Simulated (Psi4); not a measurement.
**CH2AlN (SMILES N#[C][AlH2]): M06-L/cc-pVTZ (sweep point 9)**

What is the vertical electron affinity of CH2AlN at M06-L/cc-pVTZ (sweep point 9)? 

The results are computed with Psi4 1.11.

### Step 1. The system as given

The species is CH2AlN (5 atoms), meant as a singlet with charge 0. As SMILES, `N#[C][AlH2]`. The shape is that of a PBE0-D4/def2-TZVP optimisation.

Bond lengths: N1–C2 1.154 Å, C2–Al3 1.938 Å, Al3–H4 1.573 Å, Al3–H5 1.572 Å. Angles: N1–C2–Al3 180.0°, C2–Al3–H4 117.0°, C2–Al3–H5 117.0°, H4–Al3–H5 126.1°.

### Step 2. The energy at M06-L/cc-pVTZ (sweep point 9)

run.py

```python
import psi4

psi4.set_memory(1600000000)
psi4.set_num_threads(1)
psi4.core.set_output_file('run.log', False)

mol = psi4.geometry("""
0 1
N      1.382300    -1.346000     1.394200
C      0.714200    -0.698000     0.711800
Al    -0.407200     0.390000    -0.434600
H     -1.629700    -0.322900    -1.120200
H     -0.009700     1.903200    -0.592600
symmetry c1
""")

psi4.set_options({
    'basis': 'cc-pVTZ',
    'puream': True,
    'scf_type': 'pk',
    'dft_radial_points': 99,
    'dft_spherical_points': 590,
})

e, wfn = psi4.energy('m06-l', molecule=mol, return_wfn=True)
print(f'total energy {e:.8f} hartree = {e * 27.211386:.5f} eV')
```

The run is started by

```bash
$ python run.py
```

run.log:

```text
[...]
  Running in c1 symmetry.
[...]
  Nuclear repulsion =   69.014155576228063
[...]
  Multiplicity = 1
[...]
  Nalpha       = 14
  Nbeta        = 14
[...]
    Number of basis functions: 122
[...]
   @RKS iter   1:  -336.31523042821249   -5.84870e-01   4.90450e-03 ADIIS/DIIS
[...]
   @RKS iter   9:  -336.48927049826506   -2.02051e-08   3.18300e-07 DIIS
[...]
    Orbital Energies [Eh]
    ---------------------
    Doubly Occupied:
       1A    -55.802283     2A    -14.176840     3A    -10.057764
       4A     -4.135931     5A     -2.648673     6A     -2.639608
       7A     -2.636726     8A     -0.859773     9A     -0.482027
      10A     -0.371495    11A     -0.328363    12A     -0.323399
      13A     -0.308821    14A     -0.301675
[...]
  @RKS Final Energy:  -336.48927049826506
   => Energetics <=
    Nuclear Repulsion Energy =             69.0141555762280632
    One-Electron Energy =                -600.5565192042995477
    Two-Electron Energy =                 226.7313917665039185
    DFT Exchange-Correlation Energy =     -31.6782986366975159
    Empirical Dispersion Energy =           0.0000000000000000
    VV10 Nonlocal Energy =                  0.0000000000000000
    Total Energy =                       -336.4892704982650571
[...]
 Multipole Moments:
 ------------------------------------------------------------------------------------
     Multipole            Electronic (a.u.)      Nuclear  (a.u.)        Total (a.u.)
 ------------------------------------------------------------------------------------
 L = 1.  Multiply by 2.5417464519 to convert [e a0] to [Debye]
 Dipole X            :          0.6616409           -1.4258200           -0.7641791
 Dipole Y            :         -0.6417627            1.3831863            0.7414236
 Dipole Z            :          0.6768720           -1.4576532           -0.7807812
 Magnitude           :                                                    1.3203401
[...]
```

The script printed:

```text
total energy -336.48927050 hartree = -9156.33942 eV
```

Wall time 45 s (1 thread of AMD EPYC 7R43 (Zen 3), shared host); peak memory 0.95 GiB.

### Step 3. The doublet anion, same level

ch2aln.py

```python
import psi4

psi4.set_memory(1600000000)
psi4.set_num_threads(1)
psi4.core.set_output_file('psi4.out', False)

geom = psi4.geometry("""
-1 2
N      1.382300    -1.346000     1.394200
C      0.714200    -0.698000     0.711800
Al    -0.407200     0.390000    -0.434600
H     -1.629700    -0.322900    -1.120200
H     -0.009700     1.903200    -0.592600
units angstrom
symmetry c1
""")

psi4.set_options({
    'basis': 'cc-pVTZ',
    'reference': 'uks',
    'puream': True,
    'scf_type': 'pk',
    'dft_radial_points': 99,
    'dft_spherical_points': 590,
    'maxiter': 150,
})

E = psi4.energy("M06-L")
print(f'total energy {E:.8f} hartree = {E * 27.211386:.5f} eV')
for k, v in sorted(psi4.core.scalar_variables().items()):
    print(f'{k:45s} {v:18.10f}')
```

The run is started by

```bash
$ python ch2aln.py
```

psi4.out:

```text
[...]
  Running in c1 symmetry.
[...]
  Nuclear repulsion =   69.014155576228063
[...]
  Multiplicity = 2
[...]
  Nalpha       = 15
  Nbeta        = 14
[...]
    Number of basis functions: 122
[...]
   @UKS iter   1:  -336.09589252849327   -3.65532e-01   6.80335e-03 DIIS/ADIIS
[...]
   @UKS iter  11:  -336.51293820229745   -5.52417e-08   4.59505e-07 DIIS
[...]
   @S^2 Observed:                7.580790890E-01
[...]
    Orbital Energies [Eh]
    ---------------------
    Alpha Occupied:
       1A    -55.551226     2A    -13.968909     3A     -9.861143
       4A     -3.887519     5A     -2.396908     6A     -2.392692
       7A     -2.390631     8A     -0.664452     9A     -0.272301
      10A     -0.170157    11A     -0.131636    12A     -0.131134
      13A     -0.114222    14A     -0.097522    15A      0.059991
    Alpha Virtual:
      16A      0.168770    17A      0.176028    18A      0.195515
      19A      0.205576    20A      0.266353    21A      0.268434
      22A      0.293623    23A      0.320572    24A      0.346030
      25A      0.371813    26A      0.404691    27A      0.421077
[...]
  @UKS Final Energy:  -336.51293820229745
   => Energetics <=
    Nuclear Repulsion Energy =             69.0141555762280632
    One-Electron Energy =                -606.6898762116983335
    Two-Electron Energy =                 233.0312492229523968
    DFT Exchange-Correlation Energy =     -31.8684667897795926
    Empirical Dispersion Energy =           0.0000000000000000
    VV10 Nonlocal Energy =                  0.0000000000000000
    Total Energy =                       -336.5129382022974482
[...]
 Multipole Moments:
 ------------------------------------------------------------------------------------
     Multipole            Electronic (a.u.)      Nuclear  (a.u.)        Total (a.u.)
 ------------------------------------------------------------------------------------
 L = 1.  Multiply by 2.5417464519 to convert [e a0] to [Debye]
 Dipole X            :          1.5159367           -1.4258200            0.0901167
 Dipole Y            :         -1.4704938            1.3831863           -0.0873075
 Dipole Z            :          1.5497733           -1.4576532            0.0921201
 Magnitude           :                                                    0.1556590
[...]
```

The script printed:

```text
total energy -336.51293820 hartree = -9156.98346 eV
CURRENT ENERGY                                   -336.5129382023
CURRENT REFERENCE ENERGY                         -336.5129382023
DD SOLVATION ENERGY                                 0.0000000000
DFT FUNCTIONAL TOTAL ENERGY                      -336.5129382023
DFT TOTAL ENERGY                                 -336.5129382023
DFT VV10 ENERGY                                     0.0000000000
DFT XC ENERGY                                     -31.8684667898
GRID ELECTRONS ALPHA                               14.9999998869
GRID ELECTRONS BETA                                14.0000000507
GRID ELECTRONS TOTAL                               28.9999999377
NUCLEAR REPULSION ENERGY                           69.0141555762
ONE-ELECTRON ENERGY                              -606.6898762117
PCM POLARIZATION ENERGY                             0.0000000000
PE ENERGY                                           0.0000000000
SCF ITERATION ENERGY                             -336.5129382023
SCF ITERATIONS                                     11.0000000000
SCF TOTAL ENERGY                                 -336.5129382023
TWO-ELECTRON ENERGY                               233.0312492230
XC GRID RADIAL POINTS                              99.0000000000
XC GRID SPHERICAL POINTS                          590.0000000000
XC GRID TOTAL POINTS                           280579.0000000000
```

Run time: 83 s. Hardware: 1 thread of AMD EPYC 7R43 (Zen 3), shared host; peak memory 0.95 GiB.

### Step 4. Results

At M06-L/cc-pVTZ (sweep point 9):

```
                                         quantity          value
                     singlet CH2AlN: total energy  -336.48927 Eh
                    singlet CH2AlN: dipole moment         3.36 D
                      singlet CH2AlN: HOMO energy       -8.21 eV
                      singlet CH2AlN: LUMO energy       -2.85 eV
                    singlet CH2AlN: HOMO–LUMO gap        5.36 eV
                      doublet anion: total energy  -336.51294 Eh
doublet anion: HOMO energy (highest over α and β)        1.63 eV
 doublet anion: LUMO energy (lowest over α and β)        2.76 eV
                              doublet anion: ⟨S²⟩          0.758
vertical electron affinity (to the doublet anion)       0.644 eV
```

In words: At fixed nuclei the extra electron is bound by 0.64 eV (62.1 kJ/mol). The basis has no diffuse functions, so the error can be as large as this value. The HOMO (doublet anion) lies at positive energy, 1.63 eV, as semi-local functionals often give for anions; only total energies tell whether the electron is bound.
